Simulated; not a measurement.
**What each rung costs, and what it gives**

The pair of CO (SMILES [C-]#[O+], atoms 1–2) and CH₂O₂ (SMILES OC=O, atoms 3–7), both closed shells, in one local arrangement (a lower one may exist), relaxed at PBE0-D4/def2-TZVP:

| atom | x (Å) | y (Å) | z (Å) |
| --- | --- | --- | --- |
| C1 | 0.1315 | -0.6382 | -2.5047 |
| O2 | -0.3890 | -0.0671 | -3.3196 |
| O3 | 0.2635 | 0.0191 | 2.1049 |
| C4 | 0.1094 | -0.0090 | 0.7803 |
| O5 | -0.5391 | 0.7727 | 0.1494 |
| H6 | -0.2406 | 0.7767 | 2.4385 |
| H7 | 0.6642 | -0.8542 | 0.3512 |

Interaction energies are counterpoise-corrected; the time is that of the whole pair.

Basis: as named in each row; cores frozen in the correlated methods. B3LYP uses VWN-RPA correlation. Extrapolation: Hartree–Fock as exp(−7.88 √X), correlation as X^−2.97.

Times are rough, for one single point on 4 threads of a shared host (Arm Neoverse V1).

The estimate by CCSD(T) at an estimated basis limit (MP2 extrapolated from triple and quadruple zeta, plus CCSD(T) − MP2 in triple zeta) is -0.062 eV.

```
   method        basis  time (s)  interaction energy (eV)  method less estimate
       HF       STO-3G   under 1                   -0.011                 0.051
   PBE-D4       STO-3G   under 1                   -0.055                 0.007
    SPW92     def2-SVP   under 1                   -0.113                -0.052
 B3LYP-D4        6-31G   under 1                   -0.078                -0.016
   PBE-D4     def2-SVP   under 1                   -0.074                -0.013
  PBE0-D4     def2-SVP   under 1                   -0.070                -0.008
   PBE-D4  def2-TZVPPD         1                   -0.073                -0.012
revPBE-D4  def2-TZVPPD         1                   -0.057                 0.004
  BLYP-D4  def2-TZVPPD         2                   -0.057                 0.005
  wB97M-V     def2-SVP         2                   -0.063                -0.001
  CCSD(T)     def2-SVP         2                   -0.027                 0.034
  PBE0-D4  def2-TZVPPD         2                   -0.067                -0.006
 B3LYP-D4  def2-TZVPPD         2                   -0.062                 0.000
 HSE06-D4  def2-TZVPPD         2                   -0.068                -0.006
r2SCAN-D4  def2-TZVPPD         4                   -0.063                -0.001
   B2PLYP  def2-TZVPPD         4                   -0.038                 0.024
  wB97X-V  def2-TZVPPD         5                   -0.066                -0.004
   B97M-V  def2-TZVPPD         6                   -0.070                -0.009
  wB97M-V  def2-TZVPPD         6                   -0.064                -0.002
      MP2  def2-QZVPPD        12                   -0.060                 0.002
  CCSD(T)  def2-TZVPPD       100                   -0.054                 0.008
```

The T1 diagnostic stays at or below 0.020.
